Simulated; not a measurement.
The input (input.yaml):

```yaml
crystal:
  periodic: [false, false, false]
  atoms:
    - { symbol: Al, position_ang: [0.0, 0.0, 0.0] }
    - { symbol: O, position_ang: [1.2704, 0.0, 1.5187] }
    - { symbol: Si, position_ang: [-0.0443, -0.4067, 2.4823] }
    - { symbol: H, position_ang: [-0.9686, -1.2403, 1.7191] }
    - { symbol: H, position_ang: [0.4198, -1.1432, 3.6544] }
    - { symbol: H, position_ang: [-0.7283, 0.8095, 2.912] }
    - { symbol: H, position_ang: [1.7458, 0.0, 0.2228] }
    - { symbol: H, position_ang: [-1.351, 0.0, -0.78] }
basis:
  gaussian: { orbitals: def2-SVP }
hamiltonian:
  xc: pbe0
  dispersion: d4
relax:
  f_tol: 0.15
  max_steps: 25
  restrain:
    - { distance: [1, 6], at: 1.01, k: 30.0 }
    - { distance: [0, 1], at: 2.98, k: 30.0 }
    - { distance: [0, 6], at: 2.76, k: 30.0 }
```

Launched with:

```bash
$ dft run input.yaml --threads 1 --pin off --max-ram 2048MiB --backend cpu --events-out ev --progress --plain --runs-dir out
```

Hardware: 1 thread of Arm Neoverse V1 (shared host).

Task: Roughly how long does this run take, and how much memory?

Result: 59 s, with a peak of 0.16 GiB, for 22 ionic steps.
